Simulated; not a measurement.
Input file:

```yaml
crystal:
  periodic: [false, false, false]
  atoms:
    - { symbol: B, position_ang: [-0.758398, 1.103073, -0.594347] }
    - { symbol: S, position_ang: [1.375502, -0.904231, 0.671882] }
    - { symbol: O, position_ang: [-1.118277, 0.183213, -1.310443] }
    - { symbol: H, position_ang: [0.532084, -1.077305, -0.385961] }
    - { symbol: H, position_ang: [-0.45361, 2.037003, 0.071136] }
    - { symbol: H, position_ang: [0.422799, -1.341652, 1.547633] }
magnetization:
  spin_polarized: true
basis:
  gaussian: { orbitals: cc-pVDZ }
hamiltonian:
  xc: pbe
  dispersion: d4
relax:
  f_tol: 0.03
  max_steps: 50
```

Launched with:

```bash
$ dft run input.yaml --threads 2 --pin off --max-ram 3072MiB --backend cpu --events-out ev --progress --plain --runs-dir out
```

Hardware: 2 threads of Intel(R) Xeon(R) Platinum 8488C (Sapphire Rapids), with other jobs on the host.

Task: Roughly how long does this run take, and how much memory?

Result: 8.4 s, with a peak of 0.16 GiB, for 11 ionic steps.
